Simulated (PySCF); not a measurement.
**Frontier levels across methods**

Species: 1-fluoropropane, C3H7F.
Structure used (PBE0-D3(BJ)/def2-SVP), in Å, numbered top down from 1:
```xyz
11
C3H7F angstrom
C     -1.2684   -0.2197   -0.0449
C     -0.0057    0.6177    0.0755
C      1.2585   -0.2089    0.0480
F      1.3438   -0.9160   -1.1294
H     -1.3617   -0.9265    0.7954
H     -2.1703    0.4097   -0.0551
H     -1.2522   -0.8074   -0.9743
H      0.0408    1.3533   -0.7454
H     -0.0100    1.2001    1.0129
H      1.2733   -0.9338    0.8823
H      2.1536    0.4312    0.1329
```

Basis pcSseg-2 throughout (PySCF), one geometry. Isolated species at its PBE0-D3(BJ)/def2-SVP geometry (one conformer only).

Question: How do the orbital energies, the gap and the dipole change with the method?

Answer: 
```
   method                    kind  HOMO (eV)  LUMO (eV)  gap (eV)  μ (D)  SCF cycles
    B97-2           global hybrid      -8.98       0.71      9.69   1.79          12
    B3LYP           global hybrid      -9.05       0.36      9.41   1.81          12
CAM-B3LYP  range-separated hybrid     -10.74       1.31     12.06   1.87          12
BHandHLYP           global hybrid     -10.78       1.15     11.93   1.92          12
  wB97X-D  range-separated hybrid     -11.17       2.37     13.55   1.82          12
  LC-wPBE  range-separated hybrid     -12.05       2.45     14.50   1.86          12
```

The HOMO spans 3.07 eV, from B97-2 down to LC-wPBE, and the gap runs from 9.41 eV (B3LYP) to 14.50 eV (LC-wPBE). Over the methods B97-2 (21 %), B3LYP (20 %), BHandHLYP (50 %), a straight line through the gap against the share of exact exchange rises by 0.81 eV for each 10 % (correlation coefficient 0.997). The dipole ranges from 1.79 D (B97-2) to 1.92 D (BHandHLYP). This basis has no diffuse functions.

Wall-clock times with 11 atoms in the input: B3LYP/pcSseg-2 NMR shielding, 22 s; B97-2/pcSseg-2 NMR shielding, 26 s; BHandHLYP/pcSseg-2 NMR shielding, 30 s; wB97X-D/pcSseg-2 NMR shielding, 52 s; LC-wPBE/pcSseg-2 NMR shielding, 59 s; CAM-B3LYP/pcSseg-2 NMR shielding, 59 s. They ran on one thread of Intel Xeon Platinum 8488C (where recorded). The times give a sense of scale, and aren't a controlled comparison. Some hosts were shared with other jobs, which can slow a run.
